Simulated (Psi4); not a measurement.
# C2H4O (acetaldehyde): MP3/def2-SVPD

What is the vertical ionisation energy of C2H4O (acetaldehyde) at MP3/def2-SVPD? 

Program for the calculation: Psi4 1.11.

2 further runs of the same task are left out: 2 set aside as unsound or not needed.

## Step 1: Starting point

C2H4O: 7 atoms, total charge 0, spin state singlet. SMILES: `CC=O`. Geometry: relaxed at PBE0-D4/def2-TZVP.

Bond lengths: C1–C2 1.494 Å, C2–O3 1.200 Å, C1–H4 1.095 Å, C1–H5 1.089 Å, C1–H6 1.095 Å, C2–H7 1.113 Å. Angles: C1–C2–O3 124.8°, C1–C2–H7 115.0°, O3–C2–H7 120.2°, C2–C1–H4 109.4°, C2–C1–H5 110.9°, C2–C1–H6 109.4°, H4–C1–H5 110.2°, H4–C1–H6 106.5°, H5–C1–H6 110.2°.

## Step 2: The energy at MP3/def2-SVPD

File calc.in:

```
memory 1600 MB

molecule {
  0 1
  C     -0.499870     0.318980    -0.256180
  C      0.667960    -0.423170     0.307880
  O      1.559240    -0.892950    -0.343730
  H     -1.426940    -0.181110     0.041630
  H     -0.436060     0.378160    -1.341720
  H     -0.535360     1.324010     0.176110
  H      0.671030    -0.523920     1.416030
  units angstrom
  symmetry c1
  no_reorient
  no_com
}

set {
  puream          true
  e_convergence   1e-09
  d_convergence   1e-08
  scf_type        pk
  num_frozen_docc 3
  mp_type         conv
}

energy("mp3/def2-SVPD")
```

Run with:

```sh
psi4 calc.in calc.out -n 1
```

calc.out:

```text
[...]
  Running in c1 symmetry.
[...]
  Nuclear repulsion =   69.998184062907569
[...]
  Multiplicity = 1
[...]
  Nalpha       = 12
  Nbeta        = 12
[...]
    Number of basis functions: 95
[...]
   @RHF iter   1:  -152.69891926359480   -6.16266e-01   4.89079e-03 DIIS/ADIIS
[...]
   @RHF iter  11:  -152.81056108619310   -3.84830e-11   9.79429e-09 DIIS
[...]
    Orbital Energies [Eh]
    ---------------------
    Doubly Occupied:
       1A    -20.563732     2A    -11.344366     3A    -11.249900
       4A     -1.388276     5A     -1.015957     6A     -0.794615
       7A     -0.680542     8A     -0.632807     9A     -0.609151
      10A     -0.564843    11A     -0.511146    12A     -0.429665
[...]
  @RHF Final Energy:  -152.81056108619310
   => Energetics <=
    Nuclear Repulsion Energy =             69.9981840629075691
    One-Electron Energy =                -346.0474920938899572
    Two-Electron Energy =                 123.2387469447892983
    Total Energy =                       -152.8105610861931041
[...]
 Multipole Moments:
 ------------------------------------------------------------------------------------
     Multipole            Electronic (a.u.)      Nuclear  (a.u.)        Total (a.u.)
 ------------------------------------------------------------------------------------
 L = 1.  Multiply by 2.5417464519 to convert [e a0] to [Debye]
 Dipole X            :        -23.2389554           22.2139763           -1.0249791
 Dipole Y            :         13.3559380          -12.7964694            0.5594686
 Dipole Z            :          4.5924904           -4.0583569            0.5341335
 Magnitude           :                                                    1.2840895
[...]
	SCS-MP2 Total Energy (a.u.)        :  -153.28000948290432
	SOS-MP2 Total Energy (a.u.)        :  -153.27709127303800
[...]
	SOS-PI-MP2 Total Energy (a.u.)     :  -153.31297821048759
[...]
	MP2 Total Energy (a.u.)            :  -153.28584590263699
[...]
	SCS-MP3 Total Energy (a.u.)        :  -153.28461086732378
[...]
	MP3 Total Energy (a.u.)            :  -153.30425144031486
[...]
```

Run time: 8.1 s. Hardware: 1 thread of Intel Xeon Platinum 8488C (Sapphire Rapids), shared host; peak memory 0.9 GiB.

## Step 3: The doublet cation

File job.in:

```
memory 1600 mb

molecule molecule1 {
  1 2
  C     -0.499870     0.318980    -0.256180
  C      0.667960    -0.423170     0.307880
  O      1.559240    -0.892950    -0.343730
  H     -1.426940    -0.181110     0.041630
  H     -0.436060     0.378160    -1.341720
  H     -0.535360     1.324010     0.176110
  H      0.671030    -0.523920     1.416030
  symmetry c1
}

set basis def2-SVPD
set reference uhf
set puream true
set e_convergence 1e-09
set d_convergence 1e-08
set scf_type pk
set num_frozen_docc 3
set maxiter 100
set mp_type conv

energy('mp3')
print_variables()
```

Run with:

```sh
psi4 -n 1 job.in job.out
```

job.out:

```text
[...]
  Running in c1 symmetry.
[...]
  Nuclear repulsion =   69.998184062907569
[...]
  Multiplicity = 2
[...]
  Nalpha       = 12
  Nbeta        = 11
[...]
    Number of basis functions: 95
[...]
   @UHF iter   1:  -152.34235588289471   -2.59702e-01   4.13578e-03 ADIIS/DIIS
[...]
   @UHF iter  18:  -152.48101721881642   -1.30171e-11   9.99582e-09 DIIS
[...]
   @S^2 Observed:                7.772934338E-01
[...]
    Orbital Energies [Eh]
    ---------------------
    Alpha Occupied:
       1A    -21.016567     2A    -11.666587     3A    -11.502564
       4A     -1.831690     5A     -1.295316     6A     -1.137222
       7A     -1.078740     8A     -0.985010     9A     -0.967350
      10A     -0.827099    11A     -0.813461    12A     -0.800347
    Alpha Virtual:
      13A     -0.166217    14A     -0.084274    15A     -0.049222
      16A     -0.023158    17A     -0.014603    18A      0.003854
      19A      0.018984    20A      0.023140    21A      0.041170
      22A      0.073421    23A      0.076785    24A      0.091259
      25A      0.113954    26A      0.146271    27A      0.166690
[...]
  @UHF Final Energy:  -152.48101721881642
   => Energetics <=
    Nuclear Repulsion Energy =             69.9981840629075691
    One-Electron Energy =                -338.4465901902156020
    Two-Electron Energy =                 115.9673889084916141
    Total Energy =                       -152.4810172188164188
  UHF NO Occupations:
  HONO-2 :   10  A 1.9963006
  HONO-1 :   11  A 1.9928392
[...]
 Multipole Moments:
 ------------------------------------------------------------------------------------
     Multipole            Electronic (a.u.)      Nuclear  (a.u.)        Total (a.u.)
 ------------------------------------------------------------------------------------
 L = 1.  Multiply by 2.5417464519 to convert [e a0] to [Debye]
 Dipole X            :          3.1846108           -3.7623327           -0.5777219
 Dipole Y            :         -1.8925119            2.1694872            0.2769754
 Dipole Z            :          0.0676756            0.6630046            0.7306802
 Magnitude           :                                                    0.9717878
[...]
	SCS-MP2 Total Energy (a.u.)        :  -152.89273521322050
	SOS-MP2 Total Energy (a.u.)        :  -152.89116904952721
[...]
	SOS-PI-MP2 Total Energy (a.u.)     :  -152.92271919035113
[...]
	MP2 Total Energy (a.u.)            :  -152.89586754060704
[...]
	SCS-MP3 Total Energy (a.u.)        :  -152.90023200004623
[...]
	MP3 Total Energy (a.u.)            :  -152.92585468790998
[...]
```

Run time: 17 s. Hardware: 1 thread of Intel Xeon Platinum 8488C (Sapphire Rapids), shared host; peak memory 0.97 GiB.

## Step 4: Results

At MP3/def2-SVPD, 3 core orbitals frozen:

| quantity | value |
| --- | --- |
| singlet C2H4O: total energy | -153.30425 Eh |
| singlet C2H4O: HOMO energy (Hartree–Fock orbitals) | -11.69 eV |
| singlet C2H4O: LUMO energy (Hartree–Fock orbitals) | 2.61 eV |
| singlet C2H4O: HOMO–LUMO gap (Hartree–Fock orbitals) | 14.30 eV |
| singlet C2H4O: correlation energy (3 core orbitals frozen) | -493.7 mEh |
| doublet cation: total energy | -152.92585 Eh |
| doublet cation: HOMO energy (Hartree–Fock orbitals) (highest over α and β) | -21.78 eV |
| doublet cation: LUMO energy (Hartree–Fock orbitals) (lowest over α and β) | -6.49 eV |
| doublet cation: correlation energy (3 core orbitals frozen) | -444.8 mEh |
| doublet cation: ⟨S²⟩ of the reference determinant | 0.777 |
| vertical ionisation energy (to the doublet cation) | 10.297 eV |

**Reading.** The vertical ionisation energy comes to 10.30 eV (993 kJ/mol).
